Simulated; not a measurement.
# Molecular dynamics of BF$_{2}$

Input:

```yaml
crystal:
  periodic: [false, false, false]
  atoms:
    - { symbol: F, position_ang: [0.511878, -1.044086, 0.15937] }
    - { symbol: B, position_ang: [0.280163, 0.24164, 0.182082] }
    - { symbol: F, position_ang: [-0.802941, 0.737546, -0.354752] }
magnetization:
  spin_polarized: true
  initial_magnetization: 1
basis:
  gaussian: { orbitals: def2-SVP }
hamiltonian:
  xc: pbe0
md:
  timestep: 1.0
  n_steps: 300
  ensemble: nvt_nose_hoover
  temperature: 2000.0
  initial_velocities: maxwell_boltzmann
  seed: 596956
```

Command:

```bash
$ dft run input.yaml --threads 1 --pin off --max-ram 2048MiB --backend cpu --events-out ev --progress --plain --runs-dir out
```

It starts from a relaxed structure.

Output, in part (step lines, the closing report, with atoms numbered from 0):

```
md step     0: t =     0.00 fs  T =  2000.0 K  F+E_penalty+E_count = -6099.98833012 eV  E_kin = 0.258520 eV  conserved = -6099.72981013 eV  (27 SCF iters)
md step     1: t =     1.00 fs  T =  1951.3 K  F+E_penalty+E_count = -6099.98204043 eV  E_kin = 0.252224 eV  conserved = -6099.72981614 eV  (32 SCF iters)
md step     2: t =     2.00 fs  T =  1810.2 K  F+E_penalty+E_count = -6099.96366825 eV  E_kin = 0.233987 eV  conserved = -6099.72968314 eV  (31 SCF iters)
md step     3: t =     3.00 fs  T =  1595.1 K  F+E_penalty+E_count = -6099.93559540 eV  E_kin = 0.206184 eV  conserved = -6099.72941862 eV  (31 SCF iters)
md step     4: t =     4.00 fs  T =  1339.6 K  F+E_penalty+E_count = -6099.90220827 eV  E_kin = 0.173158 eV  conserved = -6099.72907056 eV  (31 SCF iters)
md step     5: t =     5.00 fs  T =  1086.4 K  F+E_penalty+E_count = -6099.86911541 eV  E_kin = 0.140433 eV  conserved = -6099.72872310 eV  (31 SCF iters)
md step     6: t =     6.00 fs  T =   877.5 K  F+E_penalty+E_count = -6099.84183181 eV  E_kin = 0.113426 eV  conserved = -6099.72847430 eV  (31 SCF iters)
md step     7: t =     7.00 fs  T =   742.5 K  F+E_penalty+E_count = -6099.82427729 eV  E_kin = 0.095981 eV  conserved = -6099.72840052 eV  (31 SCF iters)
[... lines left out ...]
md step   297: t =   297.00 fs  T =    96.3 K  F+E_penalty+E_count = -6098.92985851 eV  E_kin = 0.012446 eV  conserved = -6099.72405605 eV  (27 SCF iters)
md step   298: t =   298.00 fs  T =   277.7 K  F+E_penalty+E_count = -6098.95368449 eV  E_kin = 0.035890 eV  conserved = -6099.72428253 eV  (26 SCF iters)
md step   299: t =   299.00 fs  T =   687.3 K  F+E_penalty+E_count = -6099.00740293 eV  E_kin = 0.088845 eV  conserved = -6099.72466210 eV  (33 SCF iters)
md step   300: t =   300.00 fs  T =  1277.3 K  F+E_penalty+E_count = -6099.08492027 eV  E_kin = 0.165103 eV  conserved = -6099.72516602 eV  (28 SCF iters)
Total energy: -6099.08494198 eV, -224.1372375096 hartree
Atom 0 at     0.631663    -1.093461     0.219379 Å, force    -1.674503    -1.250729    -1.065213 eV/Å
Atom 1 at     0.105475     0.082542     0.067619 Å, force     3.258841     2.723527     2.106818 eV/Å
Atom 2 at    -0.823330     0.877447    -0.349632 Å, force    -1.584337    -1.472797    -1.041605 eV/Å
Dipole moment:    -0.158187    -0.139624    -0.103132 e Å
```

The steps, from the saved trajectory:

| time (fs) | T (K) | potential energy less start (eV) | conserved less start (meV/atom) |
| --- | --- | --- | --- |
| 0.0 | 2000 | 0.000 | 0.00 |
| 10.0 | 759 | 0.161 | 0.23 |
| 20.0 | 362 | 0.214 | 0.48 |
| 30.0 | 1705 | 0.045 | 0.22 |
| 40.0 | 1036 | 0.137 | 0.19 |
| 50.0 | 217 | 0.246 | 0.46 |
| 60.0 | 1800 | 0.050 | 0.18 |
| 70.0 | 1542 | 0.098 | 0.05 |
| 80.0 | 489 | 0.241 | 0.40 |
| 90.0 | 1648 | 0.110 | 0.48 |
| 100.0 | 1468 | 0.164 | 0.36 |
| 110.0 | 576 | 0.288 | 0.42 |
| 120.0 | 1604 | 0.181 | 0.57 |
| 130.0 | 2486 | 0.127 | 0.23 |
| 140.0 | 1346 | 0.302 | 0.18 |
| 150.0 | 2789 | 0.158 | 0.34 |
| 160.0 | 2376 | 0.316 | 0.89 |
| 170.0 | 1732 | 0.449 | 0.57 |
| 180.0 | 1926 | 0.462 | 1.11 |
| 190.0 | 4555 | 0.248 | 0.73 |
| 200.0 | 3746 | 0.427 | -0.15 |
| 210.0 | 5002 | 0.310 | -0.18 |
| 220.0 | 4307 | 0.499 | 1.58 |
| 230.0 | 3580 | 0.642 | 1.01 |
| 240.0 | 1888 | 0.873 | 1.73 |
| 250.0 | 6167 | 0.352 | 1.09 |
| 260.0 | 6373 | 0.326 | -0.08 |
| 270.0 | 3928 | 0.637 | 0.06 |
| 280.0 | 4516 | 0.545 | 1.73 |
| 290.0 | 4892 | 0.448 | 0.80 |
| 300.0 | 1277 | 0.903 | 1.55 |

All steps were run. The conserved energy stayed within 3.2 meV per atom of its start (net change 1.5 meV per atom), so the integration is sound. The mean temperature of the second half is 82 % above the set value. A run of 0.3 ps of so small a system gives no equilibrium averages.

The same pairs are bonded in the first frame and the last. Pairs count as bonded within 1.25 times the sum of covalent radii (0.12 Å more for H–H).

Last frame:

```xyz
3
Properties=species:S:1:pos:R:3
F 0.632 -1.093 0.219
B 0.105 0.083 0.068
F -0.823 0.877 -0.350
```

The run took 5.6 min on 1 thread of Arm Neoverse V1, on a shared host, peak memory 0.094 GiB.
